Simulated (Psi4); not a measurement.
# FCI/pcseg-0 (opdm yes) run of [NH3]+ (SMILES [NH3+]), part 2 of 2

Psi4 1.11.

## (3) Singlet [NH3]2+

Input file h3n.xyz:

```xyz
4
H3N
N      0.000140    -0.000820    -0.000330
H      0.510700    -0.238750     0.859300
H     -0.995460    -0.239520    -0.089810
H      0.484620     0.479080    -0.769160
```

Input file h3n.py:

```python
import psi4

psi4.set_memory(1600000000)
psi4.set_num_threads(1)
psi4.core.set_output_file('psi4.out', False)

with open('h3n.xyz') as f:
    atoms = ''.join(f.readlines()[2:])
m = psi4.geometry('2 1\n' + atoms + 'symmetry c1')

psi4.set_options({
    'reference': 'rhf',
    'scf_type': 'pk',
    'freeze_core': True,
    'opdm': True,
})

e_tot, wfn = psi4.energy('fci/pcseg-0', return_wfn=True)
psi4.oeprop(wfn, 'MULLIKEN_CHARGES', 'MULTIPOLE(3)', 'QUADRUPOLE', 'MBIS_CHARGES', 'ESP_AT_NUCLEI', title='FCI')
print(f'total energy {e_tot:.8f} hartree = {e_tot * 27.211386:.5f} eV')
```

On the command line:

```console
$ python h3n.py
```

psi4.out:

```text
=> Loading Basis Set <=

    Name: PCSEG-0
    Role: ORBITAL
    Keyword: BASIS

         ---------------------------------------------------------
                                   SCF
                              RHF Reference
                        1 Threads,   1525 MiB Core
         ---------------------------------------------------------

  ==> Geometry <==

    Molecular point group: c1
    Full point group: C1

    Geometry (in Angstrom), charge = 2, multiplicity = 1:

       Center              X                  Y                   Z               Mass
    ------------   -----------------  -----------------  -----------------  -----------------
         N            0.000033147176    -0.000193555831    -0.000078132629    14.003074004430
         H            0.510593147176    -0.238123555831     0.859551867371     1.007825032230
         H           -0.995566852824    -0.238893555831    -0.089558132629     1.007825032230
         H            0.484513147176     0.479706444169    -0.768908132629     1.007825032230

  Running in c1 symmetry.

  Rotational constants: A =     10.56075  B =     10.55503  C =      5.27896 [cm^-1]
  Rotational constants: A = 316603.36146  B = 316431.81272  C = 158259.12757 [MHz]
  Nuclear repulsion =   11.704920460444230

  Charge       = 2
  Multiplicity = 1
  Electrons    = 8
  Nalpha       = 4
  Nbeta        = 4

  ==> Algorithm <==

  SCF Algorithm Type is PK.
  DIIS enabled.
  MOM disabled.
  Fractional occupation disabled.
  Guess Type is SAD.
  Energy threshold   = 1.00e-08
  Density threshold  = 1.00e-08
  Integral threshold = 1.00e-12

  ==> Primary Basis <==

  Basis Set: PCSEG-0
    Blend: PCSEG-0
    Number of shells: 11
    Number of basis functions: 15
    Number of Cartesian functions: 15
    Spherical Harmonics?: true
    Max angular momentum: 1

  ==> Integral Setup <==

  Using in-core PK algorithm.
   Calculation information:
      Number of atoms:                   4
      Number of AO shells:              11
      Number of primitives:             18
      Number of atomic orbitals:        15
      Number of basis functions:        15

      Integral cutoff                 1.00e-12
      Number of threads:                 1

  Performing in-core PK
  Using 14520 doubles for integral storage.
  We computed 2211 shell quartets total.
  Whereas there are 2211 unique shell quartets.

  ==> DiskJK: Disk-Based J/K Matrices <==

    J tasked:                  Yes
    K tasked:                  Yes
    wK tasked:                  No
    Memory [MiB]:             1144
    Schwarz Cutoff:          1E-12

  Minimum eigenvalue in the overlap matrix is 4.5266384877E-02.
  Reciprocal condition number of the overlap matrix is 1.1583995344E-02.
    Using symmetric orthogonalization.

  ==> Pre-Iterations <==

  SCF Guess: Superposition of Atomic Densities via on-the-fly atomic UHF (no occupation information).

   -------------------------
    Irrep   Nso     Nmo
   -------------------------
     A         15      15
   -------------------------
    Total      15      15
   -------------------------

  ==> Iterations <==

                        Total Energy        Delta E     RMS |[F,P]|

   @RHF iter SAD:   -55.50141286227726   -5.55014e+01   0.00000e+00
   @RHF iter   1:   -54.73310406475017    7.68309e-01   3.21055e-02 DIIS/ADIIS
   @RHF iter   2:   -54.85174169128675   -1.18638e-01   9.98818e-03 DIIS/ADIIS
   @RHF iter   3:   -54.86043008544315   -8.68839e-03   1.06819e-03 DIIS/ADIIS
   @RHF iter   4:   -54.86061366495840   -1.83580e-04   8.09210e-05 DIIS
   @RHF iter   5:   -54.86061445250246   -7.87544e-07   8.40087e-06 DIIS
   @RHF iter   6:   -54.86061446522880   -1.27263e-08   2.77321e-07 DIIS
   @RHF iter   7:   -54.86061446524057   -1.17737e-11   6.83453e-09 DIIS
  Energy and wave function converged.

  ==> Post-Iterations <==

    Orbital Energies [Eh]
    ---------------------

    Doubly Occupied:

       1A    -16.575387     2A     -1.990102     3A     -1.524392
       4A     -1.524320

    Virtual:

       5A     -0.784161     6A     -0.401943     7A     -0.312949
       8A     -0.312920     9A      0.218150    10A      0.256052
      11A      0.256317    12A      0.445876    13A      0.580270
      14A      0.730567    15A      0.730646

    Final Occupation by Irrep:
              A
    DOCC [     4 ]
    NA   [     4 ]
    NB   [     4 ]

  @RHF Final Energy:   -54.86061446524057

   => Energetics <=

    Nuclear Repulsion Energy =             11.7049204604442298
    One-Electron Energy =                 -89.9026664531771189
    Two-Electron Energy =                  23.3371315274923177
    Total Energy =                        -54.8606144652405732

Computation Completed

Properties will be evaluated at   0.000000,   0.000000,   0.000000 [a0]

Properties computed using the SCF density matrix

 Multipole Moments:

 ------------------------------------------------------------------------------------
     Multipole            Electronic (a.u.)      Nuclear  (a.u.)        Total (a.u.)
 ------------------------------------------------------------------------------------

 L = 1.  Multiply by 2.5417464519 to convert [e a0] to [Debye]
 Dipole X            :          0.0001914           -0.0004319           -0.0002405
 Dipole Y            :         -0.0008633            0.0025217            0.0016584
 Dipole Z            :         -0.0003249            0.0010179            0.0006930
 Magnitude           :                                                    0.0018134

 ------------------------------------------------------------------------------------

	total time  =          0 seconds =       0.00 minutes
 MINTS: Wrapper to libmints.

   Calculation information:
      Number of threads:                 1
      Number of atoms:                   4
      Number of AO shells:              11
      Number of SO shells:              11
      Number of primitives:             18
      Number of atomic orbitals:        15
      Number of basis functions:        15

      Number of irreps:                  1
      Integral cutoff                 1.00e-12
      Number of functions per irrep: [  15 ]

 OEINTS: Overlap, kinetic, potential, dipole, and quadrupole integrals
         stored in file 35.

      Computing two-electron integrals...done
      Computed 6438 non-zero two-electron integrals.
        Stored in file 33.

         ---------------------------------------------------------
                          Configuration Interaction
                            (a 'D E T C I' module)

         ---------------------------------------------------------

   ==> Parameters <==

    EX LEVEL       =        6      H0 BLOCKSIZE  =     1000
    VAL EX LEVEL   =        0      H0 GUESS SIZE =     1000
    H0COUPLINGSIZE =        0      H0 COUPLING   =       NO
    MAXITER        =       24      NUM PRINT     =       20
    NUM ROOTS      =        1      ICORE         =        1
    PRINT LVL      =        1      FCI           =      YES
    R CONV         = 1.00e-04      MIXED         =      YES
    E CONV         = 1.00e-06      MIXED4        =      YES
    R4S            =       NO      REPL OTF      =       NO
    DIAG METHOD    =      SEM      FOLLOW ROOT   =        0
    PRECONDITIONER = DAVIDSON      UPDATE        = DAVIDSON
    S              =   0.0000      Ms0           =      YES
    GUESS VECTOR   =  H0BLOCK      OPENTYPE      =     NONE
    COLLAPSE SIZE  =        1      HD AVG        = EVANGELISTI
    MAX NUM VECS   =       25      REF SYM       =     AUTO
    IOPEN        =       NO

    EX ALLOW       =  1  1  1  1  1  1
    STATE AVERAGE  =  0(1.00)

   ==> CI Orbital and Space information <==

   ------------------------------------
               Space    Total     A
   ------------------------------------
                 Nso       15    15
                 Nmo       15    15
               Ndocc        4     4
               Nsocc        0     0
   ------------------------------------
              CI Spaces
   ------------------------------------
        Dropped DOCC        1     1
              Active       14    14
        Dropped UOCC        0     0
   ------------------------------------

   ==> Setting up CI strings <==

    There are 364 alpha and 364 beta strings
    The CI space requires 132496 (1.32E+05) determinants and 1 blocks

   ==> Transforming CI integrals <==

	Presorting SO-basis two-electron integrals.
	Sorting File: SO Ints (nn|nn) nbuckets = 1
	Constructing frozen core operators
	Starting first half-transformation.
	Sorting half-transformed integrals.
	First half integral transformation complete.
	Starting second half-transformation.
	Two-electron integral transformation complete.

   ==> Starting CI iterations <==

    H0 Block Eigenvalue = -54.91402330

    Simultaneous Expansion Method (Block Davidson Method)
    Using 1 initial trial vectors

     Iter   Root       Total Energy       Delta E      C RMS

   @CI  0:     0    -54.914023304670   -1.8860E+01   3.7701E-01
   @CI  1:     0    -54.951752508505   -3.7729E-02   7.7817E-02
   @CI  2:     0    -54.952999324448   -1.2468E-03   1.6657E-02
   @CI  3:     0    -54.953058759127   -5.9435E-05   4.4898E-03
   @CI  4:     0    -54.953063209638   -4.4505E-06   1.2884E-03
   @CI  5:     0    -54.953063623437   -4.1380E-07   4.9098E-04
   @CI  6:     0    -54.953063713119   -8.9681E-08   2.5192E-04
   @CI  7:     0    -54.953063736026   -2.2908E-08   1.1727E-04
   @CI  8:     0    -54.953063739143   -3.1163E-09   3.8126E-05 c

   ==> Energetics <==

    SCF energy =          -54.860614465240573
    Total CI energy =     -54.953063739142777

   ==> FCI root 0 information <==

    FCI Root 0 energy =   -54.953063739142777

   The 20 most important determinants:

    *   1    0.981806  (    0,    0)  2AX 3AX 4AX
    *   2   -0.074054  (    3,    3)  3AX 4AX 5AX
    *   3   -0.033522  (   10,   10)  2AX 3AX 7AX
    *   4   -0.033508  (   21,   21)  2AX 4AX 8AX
    *   5   -0.026745  (    1,    1)  2AX 3AX 5AX
    *   6   -0.026733  (    2,    2)  2AX 4AX 5AX
    *   7   -0.025236  (  220,  220)  2AX 3AX 14AX
    *   8   -0.025228  (  287,  287)  2AX 4AX 15AX
    *   9   -0.022293  (   56,   56)  2AX 3AX 10AX
    *  10   -0.022243  (   85,   85)  2AX 4AX 11AX
    *  11   -0.021843  (   10,  220)  2AX 3AX 7AA 14AB
    *  12   -0.021843  (  220,   10)  2AX 3AX 7AB 14AA
    *  13   -0.021835  (   21,  287)  2AX 4AX 8AA 15AB
    *  14   -0.021835  (  287,   21)  2AX 4AX 8AB 15AA
    *  15   -0.019279  (   10,   56)  2AX 3AX 7AA 10AB
    *  16   -0.019279  (   56,   10)  2AX 3AX 7AB 10AA
    *  17   -0.019265  (   21,   85)  2AX 4AX 8AA 11AB
    *  18   -0.019265  (   85,   21)  2AX 4AX 8AB 11AA
    *  19   -0.018443  (    6,   10)  2AB 3AX 4AA 6AA 7AB
    *  20   -0.018443  (   10,    6)  2AA 3AX 4AB 6AB 7AA

		 "A good bug is a dead bug"

			 - Starship Troopers

		 "I didn't write FORTRAN.  That's the problem."

Properties will be evaluated at   0.000000,   0.000000,   0.000000 [a0]

Properties computed using the FCI density matrix

 Multipole Moments:

 ------------------------------------------------------------------------------------
     Multipole            Electronic (a.u.)      Nuclear  (a.u.)        Total (a.u.)
 ------------------------------------------------------------------------------------

 L = 1.  Multiply by 2.5417464519 to convert [e a0] to [Debye]
 Dipole X            :          0.0001857           -0.0004319           -0.0002462
 Dipole Y            :         -0.0009049            0.0025217            0.0016168
 Dipole Z            :         -0.0003398            0.0010179            0.0006781
 Magnitude           :                                                    0.0017705

 L = 2.  Multiply by 1.3450342976 to convert [e a0^2] to [Debye ang]
 Quadrupole XX       :         -6.3284246            5.3087868           -1.0196378
 Quadrupole XY       :         -0.8165929            1.2451385            0.4285456
 Quadrupole XZ       :         -0.3638955            0.5552873            0.1913918
 Quadrupole YY       :         -3.6527025            1.2280588           -2.4246436
 Quadrupole YZ       :          1.2932855           -1.9717090           -0.6784235
 Quadrupole ZZ       :         -5.9812282            4.7783341           -1.2028940
 Traceless XX        :         -1.0076395            1.5370602            0.5294207
 Traceless YY        :          1.6680826           -2.5436678           -0.8755852
 Traceless ZZ        :         -0.6604431            1.0066075            0.3461645

 L = 3.  Multiply by 0.7117614979 to convert [e a0^3] to [Debye ang^2]
 Octupole XXX        :          2.0261333           -4.9931207           -2.9669874
 Octupole XXY        :          0.5100841           -1.2568619           -0.7467778
 Octupole XXZ        :          0.1237972           -0.3048867           -0.1810895
 Octupole XYY        :         -0.2286373            0.5643651            0.3357278
 Octupole XYZ        :          0.8342190           -2.0550079           -1.2207889
 Octupole XZZ        :         -1.7957533            4.4249495            2.6291962
 Octupole YYY        :         -0.2292161            0.5618208            0.3326046
 Octupole YYZ        :          0.3644238           -0.8996332           -0.5352094
 Octupole YZZ        :         -0.2898853            0.7137250            0.4238398
 Octupole ZZZ        :         -0.4920636            1.2130147            0.7209511

 ------------------------------------------------------------------------------------

 Electrostatic potentials at the nuclear coordinates:
 ---------------------------------------------
   Center     Electrostatic Potential (a.u.)
 ---------------------------------------------
    1  N           -17.311305675362
    2  H            -0.157613388274
    3  H            -0.157605017310
    4  H            -0.157631920313
 ---------------------------------------------

 Multipole Moments:

 ------------------------------------------------------------------------------------
     Multipole            Electronic (a.u.)      Nuclear  (a.u.)        Total (a.u.)
 ------------------------------------------------------------------------------------

 L = 1.  Multiply by 2.5417464519 to convert [e a0] to [Debye]
 Dipole X            :          0.0001857           -0.0004319           -0.0002462
 Dipole Y            :         -0.0009049            0.0025217            0.0016168
 Dipole Z            :         -0.0003398            0.0010179            0.0006781
 Magnitude           :                                                    0.0017705

 L = 2.  Multiply by 1.3450342976 to convert [e a0^2] to [Debye ang]
 Quadrupole XX       :         -6.3284246            5.3087868           -1.0196378
 Quadrupole XY       :         -0.8165929            1.2451385            0.4285456
 Quadrupole XZ       :         -0.3638955            0.5552873            0.1913918
 Quadrupole YY       :         -3.6527025            1.2280588           -2.4246436
 Quadrupole YZ       :          1.2932855           -1.9717090           -0.6784235
 Quadrupole ZZ       :         -5.9812282            4.7783341           -1.2028940
 Traceless XX        :         -1.0076395            1.5370602            0.5294207
 Traceless YY        :          1.6680826           -2.5436678           -0.8755852
 Traceless ZZ        :         -0.6604431            1.0066075            0.3461645

 ------------------------------------------------------------------------------------
  Mulliken Charges: (a.u.)
   Center  Symbol    Alpha    Beta     Spin     Total
       1     N     3.38859  3.38859  0.00000  0.22283
       2     H     0.20380  0.20380  0.00000  0.59241
       3     H     0.20379  0.20379  0.00000  0.59242
       4     H     0.20383  0.20383  0.00000  0.59235

   Total alpha =  4.00000, Total beta =  4.00000, Total charge =  2.00000

  ==> Computing MBIS Charges <==

  Electron Count from Grid (Expected Number):  8.00000 ( 8.00000)
  Difference:  0.00000

  MBIS Charges: (a.u.)
   Center  Symbol  Z      Pop.       Charge
      1       N    7    6.429616    0.570384
      2       H    1    0.523449    0.476551
      3       H    1    0.523430    0.476570
      4       H    1    0.523505    0.476495

  MBIS Dipoles: [e a0]
   Center  Symbol  Z        X           Y           Z
      1       N    7    0.000296   -0.000929   -0.000453
      2       H    1    0.027416   -0.012708    0.046207
      3       H    1   -0.053502   -0.012751   -0.004780
      4       H    1    0.026011    0.025850   -0.041266

  MBIS Quadrupoles: [e a0^2]
   Center  Symbol  Z      XX        XY        XZ        YY        YZ        ZZ
      1       N    7   -3.2158   -0.2286   -0.1018   -2.4668    0.3622   -3.1189
      2       H    1   -0.2188   -0.0093    0.0104   -0.2060    0.0030   -0.2023
      3       H    1   -0.1973    0.0013    0.0001   -0.2060    0.0097   -0.2238
      4       H    1   -0.2196    0.0011   -0.0135   -0.2009   -0.0018   -0.2066

  MBIS Octupoles: [e a0^3]
   Center  Symbol  Z      XXX       XXY       XXZ       XYY       XYZ       XZZ       YYY       YYZ       YZZ       ZZZ
      1       N    7   -0.0562   -0.0146   -0.0037    0.0066   -0.0233    0.0503    0.0050   -0.0106    0.0077    0.0131
      2       H    1    0.0466   -0.0025    0.0241    0.0083    0.0024    0.0092   -0.0145    0.0195   -0.0127    0.0644
      3       H    1   -0.0728   -0.0089   -0.0038   -0.0212    0.0055   -0.0311   -0.0146    0.0010   -0.0063   -0.0083
      4       H    1    0.0446    0.0163   -0.0190    0.0108   -0.0002    0.0055    0.0275   -0.0171    0.0166   -0.0604

  MBIS Radial Moments:
   Center  Symbol  Z      [a0^2]      [a0^3]      [a0^4]
      1       N    7    8.801396   15.871294   33.234699
      2       H    1    0.627070    0.925166    1.597410
      3       H    1    0.627035    0.925108    1.597302
      4       H    1    0.627113    0.925215    1.597471

  MBIS Valence Widths: [a0]
   Center  Symbol  Z     Width
      1       N    7    0.395990
      2       H    1    0.325296
      3       H    1    0.325293
      4       H    1    0.325289

  MBIS Valence Charges: (a.u.)
   Center  Symbol  Z     Charge
      1       N    7   -4.843947
      2       H    1   -0.523449
      3       H    1   -0.523430
      4       H    1   -0.523505
```

The script printed:

```text
total energy -54.95306374 hartree = -1495.34903 eV
```

Wall time 3.9 s (1 thread of Intel Xeon Platinum 8375C at 2.90GHz (Ice Lake), shared host); peak memory 0.21 GiB.

Atomic charges (e):

| atom | MBIS | Mulliken |
| --- | --- | --- |
| N1 | +0.570 | +0.223 |
| H2 | +0.477 | +0.592 |
| H3 | +0.477 | +0.592 |
| H4 | +0.476 | +0.592 |

## (4) Results

What follows sums up all 2 parts.

Level: FCI/pcseg-0 (opdm yes), 1 core orbital frozen.

```
                                                   quantity         value
                               doublet [NH3]+: total energy  -55.81718 Eh
 doublet [NH3]+: correlation energy (1 core orbital frozen)    -109.7 mEh
                              singlet [NH3]2+: total energy  -54.95306 Eh
singlet [NH3]2+: correlation energy (1 core orbital frozen)     -92.4 mEh
       vertical ionisation energy (to the singlet dication)     23.514 eV
```

Removing an electron at fixed nuclei costs 23.51 eV (2269 kJ/mol). Only the singlet of the ionised species was computed; a triplet could lie lower.
